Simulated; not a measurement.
# C3H2O2: the cost of one run

Program: an electronic-structure code, Gaussian basis. Level of theory: the settings change from run to run. These are calculated values, not measurements.

## (1) The relaxed structure

The structure was relaxed beforehand with PBE0-D4 in a triple-zeta def2 set.

7 atoms, charge 0, spin multiplicity 1.

Atoms are counted from 1 here; the program's logs count them from 0.

Bond lengths: O1–C2 1.145 Å, C2–C3 1.325 Å, C3–C4 1.458 Å, C3–H6 1.081 Å, C4–O5 1.206 Å, C4–H7 1.108 Å. Angles: O1–C2–C3 179.0°, C2–C3–C4 119.6°, C2–C3–H6 118.2°, C4–C3–H6 122.2°, C3–C4–O5 125.6°, C3–C4–H7 113.0°, O5–C4–H7 121.4°.

## (2) HSE06/ANO-RCC-VTZP

This run has a grid of angular degree 23.

Contents of in.yaml:

```yaml
crystal:
  periodic: [false, false, false]
  atoms:
    - {symbol: O, position_ang: [-0.447700, -1.767682, 1.640025]}
    - {symbol: C, position_ang: [-0.273921, -0.784213, 1.080291]}
    - {symbol: C, position_ang: [-0.069122, 0.342047, 0.413612]}
    - {symbol: C, position_ang: [0.249222, 0.289352, -1.007838]}
    - {symbol: O, position_ang: [0.349906, -0.715196, -1.668205]}
    - {symbol: H, position_ang: [-0.145749, 1.276500, 0.952582]}
    - {symbol: H, position_ang: [0.398665, 1.291093, -1.456065]}
basis:
  gaussian: {orbitals: ANO-RCC-VTZP, final_grid: {core_spheres: 8, valence_spheres: 7, degree: 23}}
hamiltonian: {xc: {name: HSE06}}
output: {forces: true}
```

Command:

```
$ dft run in.yaml --threads 2 --pin off --events-out ev --progress --plain --max-ram 4352MiB
```

**Question.** How long does this run take on 2 threads of Arm Neoverse V1, shared host, and how much memory does it need?

About 8 s, with a peak of 0.51 GiB.
